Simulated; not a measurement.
Reaction (substitution at a C–C bond): `NCC(F)F` + `C#CN` → `C#CNCN` + `FCF`

Gas-phase electronic energies from the program, PBE0-D4/def2-TZVP geometries. CCSD(T)/CBS adds triple-zeta CCSD(T) − MP2 to the extrapolated MP2 energy (def2 sets, frozen cores). This one scheme is used for every species. Functionals use def2-TZVPP. Each species was taken in one conformer, which may not be the lowest.

`NCC(F)F`:

Z-matrix (Å, degrees):
```
C
C 1 1.512
N 1 1.443 2 115.3
H 1 1.094 2 107.5 3 122.6
H 1 1.094 2 107.5 3 -122.6
F 2 1.361 1 110.2 3 58.8
F 2 1.361 1 110.2 3 -58.8
H 2 1.095 1 113.6 3 180.0
H 3 1.012 1 110.4 2 -59.2
H 3 1.012 1 110.4 2 59.2
```

`C#CN`:

Cartesian coordinates in Å:
```
C -0.238 1.371 -0.389
C -0.024 0.218 -0.131
N 0.232 -1.082 0.094
H -0.429 2.392 -0.613
H 1.030 -1.264 0.683
H -0.570 -1.635 0.357
```

`C#CNCN`:

Cartesian coordinates in Å:
```
C -0.852 -0.473 -2.548
C -0.601 0.013 -1.476
N -0.353 0.501 -0.253
C 0.507 -0.295 0.640
N 0.443 0.102 2.009
H -1.085 -0.891 -3.497
H -0.140 1.489 -0.240
H 0.171 -1.328 0.536
H 1.553 -0.254 0.315
H 0.870 1.004 2.172
H -0.512 0.131 2.341
```

`FCF`:

Z-matrix (Å, degrees):
```
C
F 1 1.351
F 1 1.351 2 108.6
H 1 1.093 2 108.8 3 118.2
H 1 1.094 2 108.8 3 -118.2
```

Is it downhill or uphill in electronic energy at CCSD(T)/CBS, and by how much? (Estimate.)

Computed: Uphill: ΔE = +39.5 kJ/mol.

What do these levels give: PBE0-D4, ωB97X-V, PBE, r2SCAN, CCSD/def2-TZVPP, MP2/CBS(def2)? (Best estimate.)

The calculation gave: PBE0-D4 37.6, ωB97X-V 40.1, PBE 35.8, r2SCAN 41.1, CCSD/def2-TZVPP 38.2, MP2/CBS(def2) 37.3 kJ/mol.

Largest T1 diagnostic among the species: 0.012.

Wall-clock times of runs on species here (5 to 11 atoms): PBE0-D4/def2-TZVPP single point (4 runs), 0.45 to 2 s each on 2 to 4 threads; wB97X-V/def2-TZVPP single point (4 runs), 1.4 to 5.5 s each on 2 to 4 threads; PBE0-D4/def2-TZVP vibrational analysis (2 runs), 7 to 15 s each on 2 threads; CCSD(T)/def2-TZVPP single point (4 runs), 2.5 s to 1.9 min each on 2 to 4 threads. They ran on Arm Neoverse V1 or Arm Neoverse V2 (where recorded). Some hosts were shared with other jobs. The program was a development build.
